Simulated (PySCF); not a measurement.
# How the numerical set-up moves the result for BC (quartet)

The method stays; parts of the set-up, such as the basis or the Hamiltonian, are changed.

Program: PySCF 2.14.0. Level of theory: each script names its method and basis. These are calculated values, not measurements.

2 further runs of the same task are left out: 2 that didn't finish.

**1. Where the work starts**

BC (quartet): 2 atoms, charge 0, spin multiplicity 4.

Bond lengths: B1–C2 1.525 Å.

**2. The run that the others are compared with**

input.py reads:

```python
from pyscf import gto, scf, mcscf

mol = gto.M(
    atom='B 0 0 0; C 0 0 1.525',
    basis='minao',
    charge=0,
    spin=3,
    verbose=3,
)
mf = scf.ROHF(mol)
mf.kernel()
mc = mcscf.CASSCF(mf, 6, 7)
mc.kernel()
mc.analyze()
mf.dip_moment()
print('orbital energies (hartree):', mf.mo_energy[..., max(0, mol.nelec[1]-3):mol.nelec[0]+3].round(4))
```

The run is started by

```sh
$ OMP_NUM_THREADS=1 python input.py
```

Its log is not repeated here.

It gives: E(SCF) = -62.247766 Eh, E(CAS) − E(SCF) = -0.04493 Eh, μ = 1.19 D (of the SCF density).

The bond length is a typed value, not an optimised one. The quartet is typed in the script; nothing here shows that it is the ground state.

**3. Density fitting def2-universal-jkfit**

Variant 1 changes density fitting: none → def2-universal-jkfit.

input.py: that of step 2 with these lines changed.

```diff
@@ -10,2 +10,3 @@
 mf = scf.ROHF(mol)
+mf = mf.density_fit(auxbasis='def2-universal-jkfit')
 mf.kernel()
```

The run is started by

```sh
$ OMP_NUM_THREADS=1 python input.py
```

The log of the run:

```text
converged SCF energy = -62.2477455494284
CASSCF energy = -62.2926799757330
CASCI E = -62.2926799757330  E(CI) = -12.1148849101893  S^2 = 3.7500000
Dipole moment(X, Y, Z, Debye): -0.00000,  0.00000, -1.19189
orbital energies (hartree): [-7.8139 -0.8932 -0.4784 -0.2226 -0.2171 -0.2171  0.1433  0.1433  0.5296]
```

Wall time 1.9 s (1 thread of Arm Neoverse N1, shared host).

Outcome: E(SCF) = -62.247746 Eh (+0.0006 eV from the base), E(CAS) − E(SCF) = -0.04493 Eh, μ = 1.19 D (of the SCF density).

**4. Jorge-dzp-dkh (X2C on)**

Variant 2 changes basis set: minao → jorge-dzp-dkh; spin-free X2C: off → on.

input.py: that of step 2 with these lines changed.

```diff
@@ -4,3 +4,3 @@
     atom='B 0 0 0; C 0 0 1.525',
-    basis='minao',
+    basis='jorge-dzp-dkh',
     charge=0,
@@ -10,2 +10,3 @@
 mf = scf.ROHF(mol)
+mf = mf.sfx2c1e()
 mf.kernel()
```

The run is started by

```sh
$ OMP_NUM_THREADS=1 python input.py
```

The log of the run:

```text
converged SCF energy = -62.335835990731
CASSCF energy = -62.3746300500577
CASCI E = -62.3746300500577  E(CI) = -12.1788575170385  S^2 = 3.7500000
Dipole moment(X, Y, Z, Debye):  0.00000, -0.00000, -0.83483
orbital energies (hartree): [-7.7152 -0.8613 -0.4532 -0.2079 -0.1848 -0.1848  0.1227  0.1227  0.2196]
```

It took 2 s on 1 thread of Arm Neoverse N1, shared host.

Outcome: E(SCF) = -62.335836 Eh, E(CAS) − E(SCF) = -0.03879 Eh, μ = 0.83 D (of the SCF density).

**5. Density fitting cc-pvdz-jkfit**

Variant 3 changes density fitting: none → cc-pvdz-jkfit.

input.py: that of step 2 with these lines changed.

```diff
@@ -10,2 +10,3 @@
 mf = scf.ROHF(mol)
+mf = mf.density_fit(auxbasis='cc-pvdz-jkfit')
 mf.kernel()
```

The run is started by

```sh
$ OMP_NUM_THREADS=1 python input.py
```

The log of the run:

```text
converged SCF energy = -62.2477296081069
CASSCF energy = -62.2926653423782
CASCI E = -62.2926653423782  E(CI) = -12.1148694512562  S^2 = 3.7500000
Dipole moment(X, Y, Z, Debye):  0.00000, -0.00000, -1.19214
orbital energies (hartree): [-7.8139 -0.8932 -0.4784 -0.2226 -0.2171 -0.2171  0.1433  0.1433  0.5296]
```

Wall time 1.7 s (1 thread of Arm Neoverse N1, shared host).

Result: E(SCF) = -62.247730 Eh (+0.0010 eV from the base), E(CAS) − E(SCF) = -0.04494 Eh, μ = 1.19 D (of the SCF density).

**6. Spin-free X2C on**

Variant 4 changes spin-free X2C: off → on.

input.py: that of step 2 with these lines changed.

```diff
@@ -10,2 +10,3 @@
 mf = scf.ROHF(mol)
+mf = mf.sfx2c1e()
 mf.kernel()
```

The run is started by

```sh
$ OMP_NUM_THREADS=1 python input.py
```

The log of the run:

```text
converged SCF energy = -62.2684980210865
CASSCF energy = -62.3133915953300
CASCI E = -62.3133915953300  E(CI) = -12.1168845743291  S^2 = 3.7500000
Dipole moment(X, Y, Z, Debye):  0.00000,  0.00000, -1.19543
orbital energies (hartree): [-7.8169 -0.8936 -0.4788 -0.2227 -0.2171 -0.2171  0.1432  0.1432  0.5292]
```

Wall time 1.8 s (1 thread of Arm Neoverse N1, shared host).

Result: E(SCF) = -62.268498 Eh (-0.5642 eV from the base), E(CAS) − E(SCF) = -0.04489 Eh, μ = 1.20 D (of the SCF density).

**7. Side by side**

```
                                 run  E(SCF) (hartree)  from base (eV)  SCF dipole (D)  functions                 after the SCF
                                base        -62.247766               0            1.19         10  CASSCF correlation -1.223 eV
density fitting def2-universal-jkfit        -62.247746         +0.0006            1.19         10  CASSCF correlation -1.223 eV
              jorge-dzp-dkh (X2C on)        -62.335836  not comparable            0.83         30  CASSCF correlation -1.056 eV
       density fitting cc-pvdz-jkfit        -62.247730         +0.0010            1.19         10  CASSCF correlation -1.223 eV
                    spin-free X2C on        -62.268498         -0.5642            1.20         10  CASSCF correlation -1.222 eV
```

Wall time on 1 thread of Arm Neoverse N1, shared host, start-up included: base 1.4 s; density fitting def2-universal-jkfit 1.9 s; jorge-dzp-dkh (X2C on) 2 s; density fitting cc-pvdz-jkfit 1.7 s; spin-free X2C on 1.8 s.

In words: The largest comparable shift of the SCF energy, -0.564 eV, comes with the run “spin-free X2C on”. Scalar relativity lowers the total energy by 0.56 eV, nearly all of it in the inner shells; a basis contracted without relativity catches only part of it.
